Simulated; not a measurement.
Compare A (`C=CCC1CO1`) with its isomer B (`C=C=C(C)OC`).

Program: an electronic-structure code. Geometries: PBE0-D4/def2-TZVP. ΔE: electronic, gas phase. CCSD(T)/CBS adds triple-zeta CCSD(T) − MP2 to the extrapolated MP2 energy (def2 sets, frozen cores). Functionals use def2-TZVPP. B3LYP here is the variant with VWN-RPA as its local correlation; programs differ in this. Each species was taken in one conformer, which may not be the lowest.

Which isomer does CCSD(T)/CBS put lower? Give the gap. (Best estimate.)

The calculation gave: A, by 42.7 kJ/mol.

Give E(B) − E(A) in kJ/mol with CCSD(T)/def2-TZVPP, r2SCAN-D4, PBE-D4, MP2/def2-TZVPP, ωB97M-V, B3LYP, CCSD/def2-TZVPP. (Best estimate.)

The calculation gave: CCSD(T)/def2-TZVPP 42.1, r2SCAN-D4 36.1, PBE-D4 34.8, MP2/def2-TZVPP 51.1, ωB97M-V 41.1, B3LYP 21.6, CCSD/def2-TZVPP 43.5. None reverses the order clearly.

Largest T1 diagnostic: 0.012.

In def2-TZVPP, CCSD(T) changes the Hartree–Fock value by +8.8 kJ/mol (the triples alone add −1.4 kJ/mol) and MP2 changes it by +17.8 kJ/mol. From PBE to PBE0 (25 % exact exchange), in def2-TZVPP and without D4, E(B) − E(A) moves by +9.9 kJ/mol.

Wall-clock times of runs on species here (14 atoms): PBE-D4/def2-TZVPP single point (2 runs), 2.2 to 2.6 s each; CCSD(T)/def2-TZVPP single point (2 runs), 7.4 to 9.2 min each. They ran on 4 threads of Intel Xeon Platinum 8488C. The hosts were shared, and the program was a development build.
